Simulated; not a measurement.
**One shape, several levels: triplet AlClO**

We compute a comparison of 6 runs (UHF/STO-3G, U-r2SCAN0/STO-3G, UBHLYP/STO-3G, UPBE/STO-3G, UCCSDT/STO-3G, UCCSDTQ/STO-3G) of triplet AlClO. 

The results are computed with an electronic-structure code.

66 further runs of the same task are left out: 6 that didn't finish, 60 set aside as unsound or not needed.

### 1 Starting point

AlClO has 3 atoms, charge 0, and is taken as a triplet. As SMILES of the parent species, `[O]=[Al][Cl]`. Geometry: a GFN2-xTB relaxation, a rough one for these elements and not checked as a minimum. That shape belongs to the parent species and isn't relaxed for this state.

Bond lengths: O1–Al2 1.566 Å, Al2–Cl3 2.014 Å. Angles: O1–Al2–Cl3 180.0°.

### 2 A single-point energy at UHF/STO-3G (run 1)

job.yaml reads:

```yaml
crystal:
  periodic: [false, false, false]
  atoms:
    - symbol: O
      position_ang: [0.107470, 1.694260, 0.245960]
    - symbol: Al
      position_ang: [0.009340, 0.147220, 0.021380]
    - symbol: Cl
      position_ang: [-0.116820, -1.841490, -0.267330]
basis:
  gaussian:
    orbitals: STO-3G
magnetization:
  spin_polarized: true
  initial_magnetization: 2
hamiltonian:
  xc: hf
accuracy: high
```

Started as:

```console
dft run job.yaml --threads 1 --pin off --max-ram 2610MiB --events-out events.jsonl --progress --plain --runs-dir runs
```

The program printed:

```text
Warning: RAYON_NUM_THREADS=1 ignored (pool sized by the plan → 1); use --threads N
Functional definition: HF
  name "HF"
  exchange = exact_x
  correlation = 0
396 factors; integrals over basis functions are off by at most 1.7e-8 eV
mean field evaluation 1: about -20880.2384 eV, gradient 1.0e1 eV
mean field evaluation 2: about -20880.2901 eV, gradient 1.1e1 eV
mean field evaluation 4: about -20881.2687 eV, gradient 4.0e-1 eV
mean field evaluation 8: about -20881.2705 eV, gradient 1.9e-6 eV
mean field evaluation 16: about -20881.2707 eV, gradient 1.7e-3 eV
mean field evaluation 32: about -20881.2705 eV, gradient 1.7e-8 eV
mean field evaluation 64: about -20878.5929 eV, gradient 6.4e0 eV
mean field evaluation 96: about -20881.1896 eV, gradient 1.8e0 eV
mean field -20881.27046112 eV, -767.3725356127 hartree, gradient 5.1e-8 eV, S^2 2.008339; 4 other end points of the search recorded, 0 dependent functions left out
reference -20881.27046112 eV, -767.3725356127 hartree; 20, 18 occupied and 3, 5 virtual orbitals, 396 factors
Total energy: -20881.27046112 eV, -767.3725356127 hartree
```

Wall time 0.4 s (1 thread of Arm Neoverse V2, shared host).

### 3 The energy at U-r2SCAN0/STO-3G (run 2)

input.yaml reads:

```yaml
crystal:
  periodic: [false, false, false]
  atoms:
    - {symbol: O, position_ang: [0.107470, 1.694260, 0.245960]}
    - {symbol: Al, position_ang: [0.009340, 0.147220, 0.021380]}
    - {symbol: Cl, position_ang: [-0.116820, -1.841490, -0.267330]}
basis:
  gaussian:
    orbitals: STO-3G
hamiltonian:
  xc: {name: r2SCAN0}
magnetization:
  spin_polarized: true
  initial_magnetization: 2
accuracy: high
```

Started as:

```console
dft run input.yaml --threads 1 --pin off --max-ram 2610MiB --events-out events.jsonl --progress --plain --runs-dir runs
```

The program printed:

```text
Warning: RAYON_NUM_THREADS=1 ignored (pool sized by the plan → 1); use --threads N
Functional definition: r2SCAN0
  name "r2SCAN0"
  parameter a = 0.25
  parameter k0 = 0.174
  parameter k1 = 0.065
  parameter a1 = 4.9479
  exchange = (1 - a)*r2scan_x(k0 = k0, k1 = k1, a1 = a1) + a*exact_x
  correlation = r2scan_c
396 factors; integrals over basis functions are off by at most 1.7e-8 eV
mean field evaluation 1: about -20916.3680 eV, gradient 1.3e1 eV
mean field evaluation 2: about -20916.8027 eV, gradient 1.3e1 eV
mean field evaluation 4: about -20917.9200 eV, gradient 2.9e-1 eV
mean field evaluation 8: about -20917.9366 eV, gradient 1.8e-3 eV
mean field evaluation 16: about -20917.9366 eV, gradient 1.7e-6 eV
mean field evaluation 32: about -20917.9361 eV, gradient 2.4e-2 eV
mean field -20917.93660963 eV, -768.7199917171 hartree, gradient 3.2e-9 eV, S^2 2.002901; 7 other end points of the search recorded, 0 dependent functions left out
reference -20917.93661004 eV, -768.7199917323 hartree; 20, 18 occupied and 3, 5 virtual orbitals, 396 factors
Total energy: -20917.93661004 eV, -768.7199917323 hartree
```

Run time: 41 s. Hardware: 1 thread of Arm Neoverse V2, shared host; peak memory 0.24 GiB.

Runs 3 to 5 aren't shown in full; the table further down has their settings and results.

### 4 The energy at UCCSDTQ/STO-3G (run 6)

molecule.yaml reads:

```yaml
crystal:
  periodic: [false, false, false]
  atoms:
    - {symbol: O, position_ang: [0.107470, 1.694260, 0.245960]}
    - {symbol: Al, position_ang: [0.009340, 0.147220, 0.021380]}
    - {symbol: Cl, position_ang: [-0.116820, -1.841490, -0.267330]}
basis:
  gaussian: {orbitals: STO-3G}
magnetization: {spin_polarized: true, initial_magnetization: 2}
correlation: {method: ccsdtq, frozen_orbitals: {Al: 5, Cl: 5, O: 1}}
accuracy: high
scf: {omitted_lower_state_checks: [cluster_reference, increment]}
```

Started as:

```console
dft run molecule.yaml --threads 1 --pin off --max-ram 2610MiB --events-out events.jsonl --progress --plain --runs-dir runs
```

The program printed:

```text
Warning: RAYON_NUM_THREADS=1 ignored (pool sized by the plan → 1); use --threads N
[... 4 set-up lines as earlier in the session ...]
these checks for a lower state are left out or cut short: cluster_reference, increment
396 factors; integrals over basis functions are off by at most 1.7e-8 eV
mean field evaluation 1: about -20880.2384 eV, gradient 1.0e1 eV
mean field evaluation 2: about -20880.2901 eV, gradient 1.1e1 eV
mean field evaluation 4: about -20881.2687 eV, gradient 4.0e-1 eV
mean field evaluation 8: about -20881.2705 eV, gradient 1.9e-6 eV
mean field evaluation 16: about -20877.1965 eV, gradient 1.1e-1 eV
mean field evaluation 32: about -20879.3558 eV, gradient 2.2e-2 eV
mean field evaluation 64: about -20879.2221 eV, gradient 1.3e0 eV
mean field evaluation 96: about -20880.4541 eV, gradient 3.2e0 eV
mean field evaluation 128: about -20881.2705 eV, gradient 1.4e-6 eV
mean field -20881.27046112 eV, -767.3725356127 hartree, gradient 5.1e-8 eV, S^2 2.008339; 13 other end points of the search recorded, 0 dependent functions left out
11 core orbitals not correlated: weight in the atoms' cores, before any rotation towards them, 0.999 or more for the frozen orbitals, at most 0.000 for the correlated occupied ones
reference -20881.27046112 eV, -767.3725356127 hartree; 9, 7 occupied and 3, 5 virtual orbitals, 396 factors
second order -0.97270188 eV of doubles, -0.00000000 eV of singles
cycle   1  -1.09774006 eV  change   -1.3e-1 eV  update   8.2e-2
cycle   2  -1.28574668 eV  change   -1.9e-1 eV  update   4.3e-2
cycle   3  -1.40776317 eV  change   -1.2e-1 eV  update   2.8e-2
cycle   4  -1.43320389 eV  change   -2.5e-2 eV  update   1.3e-2
cycle   5  -1.44025931 eV  change   -7.1e-3 eV  update   9.0e-3
cycle   6  -1.44261886 eV  change   -2.4e-3 eV  update   4.1e-3
cycle   7  -1.44555556 eV  change   -2.9e-3 eV  update   3.4e-3
cycle   8  -1.44303377 eV  change    2.5e-3 eV  update   1.8e-3
cycle   9  -1.44383548 eV  change   -8.0e-4 eV  update   1.1e-3
cycle  10  -1.44490089 eV  change   -1.1e-3 eV  update   4.7e-4
cycle  11  -1.44505773 eV  change   -1.6e-4 eV  update   3.6e-4
cycle  12  -1.44498179 eV  change    7.6e-5 eV  update   2.5e-4
cycle  13  -1.44478266 eV  change    2.0e-4 eV  update   1.3e-4
cycle  14  -1.44470074 eV  change    8.2e-5 eV  update   7.2e-5
cycle  15  -1.44471092 eV  change   -1.0e-5 eV  update   4.7e-5
cycle  16  -1.44472589 eV  change   -1.5e-5 eV  update   2.3e-5
cycle  17  -1.44474713 eV  change   -2.1e-5 eV  update   1.4e-5
cycle  18  -1.44475368 eV  change   -6.5e-6 eV  update   6.2e-6
cycle  19  -1.44474661 eV  change    7.1e-6 eV  update   4.7e-6
cycle  20  -1.44474695 eV  change   -3.4e-7 eV  update   3.1e-6
cycle  21  -1.44474371 eV  change    3.2e-6 eV  update   1.7e-6
cycle  22  -1.44474433 eV  change   -6.2e-7 eV  update   1.4e-6
cycle  23  -1.44474306 eV  change    1.3e-6 eV  update   1.2e-6
cycle  24  -1.44474327 eV  change   -2.1e-7 eV  update   4.2e-7
cycle  25  -1.44474346 eV  change   -1.9e-7 eV  update   2.2e-7
cycle  26  -1.44474341 eV  change    5.4e-8 eV  update   9.3e-8
cycle  27  -1.44474336 eV  change    4.2e-8 eV  update   5.9e-8
cycle  28  -1.44474332 eV  change    4.8e-8 eV  update   3.8e-8
cycle  29  -1.44474332 eV  change   -4.0e-9 eV  update   2.6e-8
cycle  30  -1.44474331 eV  change    1.5e-8 eV  update   1.8e-8
cycle  31  -1.44474329 eV  change    1.3e-8 eV  update   9.5e-9
cycle  32  -1.44474329 eV  change  -9.4e-11 eV  update   7.1e-9
cycle  33  -1.44474329 eV  change    2.3e-9 eV  update   4.1e-9
cycle  34  -1.44474329 eV  change   -1.7e-9 eV  update   2.1e-9
cycle  35  -1.44474329 eV  change   -1.6e-9 eV  update   2.0e-9
Total energy: -20882.71520441 eV, -767.4256289495 hartree
Checks for a lower state left out: cluster_reference, increment
```

Run time: 45 s. Hardware: 1 thread of Arm Neoverse V2, shared host; peak memory 0.42 GiB.

### 5 Overview of the runs

```csv
run,level,frozen core orbitals,energy (Eh),⟨S²⟩,wall time
1,UHF/STO-3G,–,-767.372536,2.008,0.4 s
2,U-r2SCAN0/STO-3G,–,-768.719992,2.003,41 s
3,UBHLYP/STO-3G,–,-768.764969,2.003,5.1 s
4,UPBE/STO-3G,–,-768.330135,2.001,33 s
5,UCCSDT/STO-3G,11,-767.425569,2.008,1.6 s
6,UCCSDTQ/STO-3G,11,-767.425629,2.008,45 s
```

### 6 Outcome

```
                                           quantity          value
                                run 6: total energy  -767.42563 Eh
run 6: correlation energy (11 core orbitals frozen)      -53.1 mEh
           run 6: ⟨S²⟩ of the reference determinant          2.008
                               run 6: T1 diagnostic          0.017
```

**Reading.** Below the UHF energy at the same shape and in the same basis (STO-3G): UCCSDT -53.0 mEh; UCCSDTQ -53.1 mEh. Totals of different functionals can't be ranked against each other. In runs 1, 2, 3, 4, 5, 6 the basis is minimal, so the values are rough. All runs together took 2.1 min, the longest 45 s.
